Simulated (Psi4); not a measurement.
CHO, charge -1, singlet, at the geometry of the source list (a gas-phase anion, which may not be bound at this level); MP2/6-31G** (Psi4).

The Psi4 input:
```
memory 2 GB

molecule {
-1 1
O     0.00000000    0.31146300    1.00926000
C     0.00000000    0.31146300   -0.21085500
H     0.00000000   -0.62292700   -0.79840500
}

set {
  basis 6-31g**
  freeze_core true
}

energy('mp2')
print_variables()
```

The log (banner, timings and long lists left out):

```
    SCF Algorithm Type (re)set to DF.

   => Loading Basis Set <=

    Name: 6-31G**
    Role: ORBITAL
    Keyword: BASIS

         ---------------------------------------------------------
                                   SCF
               by Justin Turney, Rob Parrish, Andy Simmonett
                          and Daniel G. A. Smith
                              RHF Reference
         ---------------------------------------------------------

  ==> Geometry <==

    Molecular point group: cs
    Full point group: Cs

    Geometry (in Angstrom), charge = -1, multiplicity = 1:

       Center              X                  Y                   Z               Mass
    ------------   -----------------  -----------------  -----------------  -----------------
         O           -0.032469402655    -0.567642582547     0.000000000000    15.994914619570
         C           -0.032469402655     0.652472417453     0.000000000000    12.000000000000
         H            0.901920597345     1.240022417453     0.000000000000     1.007825032230

  Running in cs symmetry.

  Rotational constants: A =     23.20911  B =      1.41243  C =      1.33141 [cm^-1]
  Rotational constants: A = 695791.59325  B =  42343.62509  C =  39914.55445 [MHz]
  Nuclear repulsion =   25.775123084387761

  Charge       = -1
  Multiplicity = 1
  Electrons    = 16
  Nalpha       = 8
  Nbeta        = 8

  ==> Algorithm <==

  SCF Algorithm Type is DF.
  DIIS enabled.
  MOM disabled.
  Fractional occupation disabled.
  Guess Type is SAD.
  Energy threshold   = 1.00e-08
  Density threshold  = 1.00e-08
  Integral threshold = 1.00e-12

  ==> Primary Basis <==

  Basis Set: 6-31G**
    Blend: 6-31G**
    Number of shells: 15
    Number of basis functions: 35
    Number of Cartesian functions: 35
    Spherical Harmonics?: false
    Max angular momentum: 2

   => Loading Basis Set <=

    Name: (6-31G** AUX)
    Role: JKFIT
    Keyword: DF_BASIS_SCF

  ==> Integral Setup <==

  SCF_SUBTYPE=INCORE selected. In-core MEM_DF algorithm will be used.
  Using in-core AOs.

  ==> MemDFJK: Density-Fitted J/K Matrices <==

    J tasked:                   Yes
    K tasked:                   Yes
    wK tasked:                   No
    Algorithm:                 Core
    Schwarz Cutoff:           1E-12
    Mask sparsity (%):       0.0000
    Fitting Condition:        1E-10

   => Auxiliary Basis Set <=

  Basis Set: (6-31G** AUX)
    Blend: CC-PVDZ-JKFIT
    Number of shells: 57
    Number of basis functions: 187
    Number of Cartesian functions: 187
    Spherical Harmonics?: false
    Max angular momentum: 3

  Minimum eigenvalue in the overlap matrix is 9.1380239179E-03.
  Reciprocal condition number of the overlap matrix is 1.6958438689E-03.
    Using symmetric orthogonalization.

  ==> Pre-Iterations <==

  SCF Guess: Superposition of Atomic Densities via on-the-fly atomic UHF (no occupation information).

   -------------------------
    Irrep   Nso     Nmo
   -------------------------
     A'        26      26
     A"         9       9
   -------------------------
    Total      35      35
   -------------------------

  ==> Iterations <==

                           Total Energy        Delta E     RMS |[F,P]|

   @DF-RHF iter SAD:  -112.38421281828977   -1.12384e+02   0.00000e+00
   @DF-RHF iter   1:  -113.10118023594065   -7.16967e-01   1.47688e-02 ADIIS/DIIS
   @DF-RHF iter   2:  -113.15123204467648   -5.00518e-02   9.90938e-03 ADIIS/DIIS
   @DF-RHF iter   3:  -113.17693474574108   -2.57027e-02   1.50115e-03 ADIIS/DIIS
   @DF-RHF iter   4:  -113.17781225688842   -8.77511e-04   3.79905e-04 ADIIS/DIIS
   @DF-RHF iter   5:  -113.17793468582008   -1.22429e-04   1.07140e-04 ADIIS/DIIS
   @DF-RHF iter   6:  -113.17795124355530   -1.65577e-05   3.30805e-05 DIIS
   @DF-RHF iter   7:  -113.17795303381155   -1.79026e-06   6.67457e-06 DIIS
   @DF-RHF iter   8:  -113.17795307587900   -4.20675e-08   1.32401e-06 DIIS
   @DF-RHF iter   9:  -113.17795307729479   -1.41578e-09   3.15292e-07 DIIS
   @DF-RHF iter  10:  -113.17795307740494   -1.10148e-10   1.00856e-07 DIIS
   @DF-RHF iter  11:  -113.17795307741892   -1.39835e-11   2.46810e-08 DIIS
   @DF-RHF iter  12:  -113.17795307741974   -8.24230e-13   4.01807e-09 DIIS
  Energy and wave function converged.

  ==> Post-Iterations <==

    Orbital Energies [Eh]
    ---------------------

    Doubly Occupied:

       1Ap   -20.249464     2Ap   -10.957446     3Ap    -1.065552
       4Ap    -0.487300     5Ap    -0.329898     6Ap    -0.245382
       1App   -0.215293     7Ap     0.023005

    Virtual:

       2App    0.464464     8Ap     0.566765     9Ap     0.687179
       3App    1.073105    10Ap     1.081472    11Ap     1.164670
      12Ap     1.273399    13Ap     1.372065    14Ap     1.414581
       4App    1.554190    15Ap     1.573411    16Ap     1.916089
       5App    2.041036    17Ap     2.120468     6App    2.153754
      18Ap     2.341857     7App    2.474483    19Ap     2.572886
      20Ap     2.746414     8App    3.033319    21Ap     3.109560
       9App    3.274660    22Ap     3.442311    23Ap     3.590151
      24Ap     4.031399    25Ap     4.399648    26Ap     4.881774

    Final Occupation by Irrep:
             Ap   App
    DOCC [     7,    1 ]
    NA   [     7,    1 ]
    NB   [     7,    1 ]

  @DF-RHF Final Energy:  -113.17795307741974

   => Energetics <=

    Nuclear Repulsion Energy =             25.7751230843877615
    One-Electron Energy =                -210.8514930294130068
    Two-Electron Energy =                  71.8984168676055049
    Total Energy =                       -113.1779530774197440

Computation Completed

Properties will be evaluated at   0.000000,   0.000000,   0.000000 [a0]

Properties computed using the SCF density matrix

 Multipole Moments:

 ------------------------------------------------------------------------------------
     Multipole            Electronic (a.u.)      Nuclear  (a.u.)        Total (a.u.)
 ------------------------------------------------------------------------------------

 L = 1.  Multiply by 2.5417464519 to convert [e a0] to [Debye]
 Dipole X            :         -0.5451285            0.8453670            0.3002385
 Dipole Y            :         -1.5170255            1.1597557           -0.3572698
 Dipole Z            :          0.0000000            0.0000000            0.0000000
 Magnitude           :                                                    0.4666743

 ------------------------------------------------------------------------------------

  //>>>>>>>>>>>>>>>>>>>>>>>>>>>>>>>>>>>//
  //               DFMP2               //
  //<<<<<<<<<<<<<<<<<<<<<<<<<<<<<<<<<<<//

   => Loading Basis Set <=

    Name: (6-31G** AUX)
    Role: RIFIT
    Keyword: DF_BASIS_MP2

	 --------------------------------------------------------
	                          DF-MP2
	      2nd-Order Density-Fitted Moller-Plesset Theory

	        Rob Parrish, Justin Turney, Andy Simmonett,
	           Ed Hohenstein, and C. David Sherrill
	 --------------------------------------------------------

   => Auxiliary Basis Set <=

  Basis Set: (6-31G** AUX)
    Blend: CC-PVDZ-RI
    Number of shells: 42
    Number of basis functions: 126
    Number of Cartesian functions: 147
    Spherical Harmonics?: true
    Max angular momentum: 3

	 --------------------------------------------------------
	                 NBF =    35, NAUX =   126
	 --------------------------------------------------------
	   CLASS    FOCC     OCC    AOCC    AVIR     VIR    FVIR
	   PAIRS       2       8       6      27      27       0
	 --------------------------------------------------------

	-----------------------------------------------------------
	 ==================> DF-MP2 Energies <====================
	-----------------------------------------------------------
	 Reference Energy          =    -113.1779530774197440 [Eh]
	 Singles Energy            =      -0.0000000000000000 [Eh]
	 Same-Spin Energy          =      -0.0778336911582996 [Eh]
	 Opposite-Spin Energy      =      -0.2259934824183122 [Eh]
	 Correlation Energy        =      -0.3038271735766118 [Eh]
	 Total Energy              =    -113.4817802509963514 [Eh]
	-----------------------------------------------------------
	 ================> DF-SCS-MP2 Energies <==================
	-----------------------------------------------------------
	 SCS Same-Spin Scale       =       0.3333333333333333 [-]
	 SCS Opposite-Spin Scale   =       1.2000000000000000 [-]
	 SCS Same-Spin Energy      =      -0.0259445637194332 [Eh]
	 SCS Opposite-Spin Energy  =      -0.2711921789019746 [Eh]
	 SCS Correlation Energy    =      -0.2971367426214078 [Eh]
	 SCS Total Energy          =    -113.4750898200411484 [Eh]
	-----------------------------------------------------------

  Variable Map:
  ----------------------------------------------------------------------------
  "CURRENT CORRELATION ENERGY"           =>      -0.303827173577
  "CURRENT ENERGY"                       =>    -113.481780250996
  "CURRENT REFERENCE ENERGY"             =>    -113.177953077420
  "CUSTOM SCS-MP2 CORRELATION ENERGY"    =>      -0.297136742621
  "CUSTOM SCS-MP2 TOTAL ENERGY"          =>    -113.475089820041
  "DD SOLVATION ENERGY"                  =>       0.000000000000
  "HF KINETIC ENERGY"                    =>     113.285178357268
  "HF POTENTIAL ENERGY"                  =>    -226.463131434688
  "HF TOTAL ENERGY"                      =>    -113.177953077420
  "HF VIRIAL RATIO"                      =>       1.999053492421
  "MP2 CORRELATION ENERGY"               =>      -0.303827173577
  "MP2 DOUBLES ENERGY"                   =>      -0.303827173577
  "MP2 OPPOSITE-SPIN CORRELATION ENERGY" =>      -0.225993482418
  "MP2 SAME-SPIN CORRELATION ENERGY"     =>      -0.077833691158
  "MP2 SINGLES ENERGY"                   =>      -0.000000000000
  "MP2 TOTAL ENERGY"                     =>    -113.481780250996
  "NUCLEAR REPULSION ENERGY"             =>      25.775123084388
  "ONE-ELECTRON ENERGY"                  =>    -210.851493029413
  "PCM POLARIZATION ENERGY"              =>       0.000000000000
  "PE ENERGY"                            =>       0.000000000000
  "SCF ITERATION ENERGY"                 =>    -113.177953077420
  "SCF ITERATIONS"                       =>      12.000000000000
  "SCF TOTAL ENERGY"                     =>    -113.177953077420
  "SCS-MP2 CORRELATION ENERGY"           =>      -0.297136742621
  "SCS-MP2 TOTAL ENERGY"                 =>    -113.475089820041
  "TWO-ELECTRON ENERGY"                  =>      71.898416867606

  Array Variable Map:
  ----------------------------------------------------------------------------
  "CURRENT DIPOLE"                       =>       0.300238545822 ... 0.000000000000 1 by 3
  "SCF DIPOLE"                           =>       0.300238545822 ... 0.000000000000 1 by 3
  "SCF TOTAL ENERGIES"                   =>    -112.384212818290 ... -113.177953077420 1 by 13
```
